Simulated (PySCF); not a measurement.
An unknown gives this computed stick spectrum. Theory: TDDFT PBE0/def2-SVPD, vertical, gas phase, core orbitals frozen in the response (PySCF). Geometries: GFN2-xTB, one conformer each.

```json
{"state": "S1", "λ (nm)": "230.4", "f": "0.0012"}
{"state": "S2", "λ (nm)": "216.0", "f": "0.088"}
{"state": "S3", "λ (nm)": "208.1", "f": "0.0010"}
{"state": "S4", "λ (nm)": "197.1", "f": "0.0010"}
{"state": "S5", "λ (nm)": "179.7", "f": "0.038"}
{"state": "S6", "λ (nm)": "176.7", "f": "0.019"}
{"state": "S7", "λ (nm)": "166.1", "f": "0.0001"}
{"state": "S8", "λ (nm)": "161.8", "f": "0.035"}
```

Orbital energies (eV): HOMO-3 -9.76, HOMO-2 -9.67, HOMO-1 -8.98, HOMO -8.25, LUMO -1.77, LUMO+1 -0.61, LUMO+2 0.67.

**Question.** Which candidate is it?
A. `Fc1ncsn1`
B. `CN(C)C#N`
C. `CC(C)C#N`

**Answer.** A. Its S1, at 5.38 eV, is the lowest among the candidates; the nearest of the others has S1 at 6.09 eV. S1 is HOMO-1→LUMO (100%). Löwdin shares by element: HOMO sulfur 36%, carbon 30%, nitrogen 18% or more (atoms not listed hold the other 17%); LUMO nitrogen 32%, carbon 31% or more, sulfur 24%. At the same level the other candidates give, for their lowest levels:
- `CC(C)C#N`: 158 nm (f 0.001); 151 nm (f 0.003); 151 nm (f 0.015); 142 nm (f 0.036); 141 nm (f 0.026); T1 6.48 eV; HOMO -9.32, LUMO 0.30 eV
- `CN(C)C#N`: 204 nm (f 0.000); 203 nm (f 0.028); 171 nm (f 0.002); 164 nm (f 0.001); 160 nm (f 0.068); T1 5.70 eV; HOMO -7.04, LUMO 0.30 eV
Triplets come from the Tamm–Dancoff approximation.

Cost: 3 timed runs behind this (TDDFT PBE0/def2-SVPD; inputs of 7 to 12 atoms) took 12 to 18 s of wall time each, on one thread (processor not recorded).
